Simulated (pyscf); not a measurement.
F–SnH₃ + H₂B–OH → H₂B–O–SnH₃ + hydrogen fluoride (HF), a four-centre exchange (singlet surface; F–Sn, H–O broken, O–Sn, F–H formed). PySCF, gas phase, ωB97X-D3(BJ)/def2-SVP geometries. Energies in eV from the separated reactants.

Small-basis levels: PySCF, no dispersion term, spherical d functions. 

Question: Quick MP2/6-31G*+LANL2DZ single points give ΔE‡ = 0.42 eV and ΔE = +0.51 eV. What does ωB97M-D3(BJ)/def2-TZVP give, and how far is the quick result from it?

Answer: ωB97M-D3(BJ)/def2-TZVP gives ΔE‡ = 0.49 eV and ΔE = +0.41 eV. MP2/6-31G*+LANL2DZ lies 0.07 eV under it in the barrier and 0.10 eV over it in the reaction energy, so on this step it holds to within 0.13 eV. At MP2/6-31G*+LANL2DZ the saddle geometry lies under the separated products. That alone doesn't mean that the barrier is gone, since the product side has a bound adduct. ωB97M-D3(BJ)/def2-TZVP has limits of its own. On the reactant side the descent ends in a complex, 0.31 eV under the separated species and 0.74 eV under the saddle at ωB97X-D3(BJ)/def2-TZVP. On the product side the descent ends in a bound adduct, 0.44 eV under the separated species and 0.51 eV under the saddle at ωB97X-D3(BJ)/def2-TZVP. This is the saddle that the search found; another between the same sides may lie lower. In the def2 sets elements past Kr carry core potentials, without spin-orbit coupling.
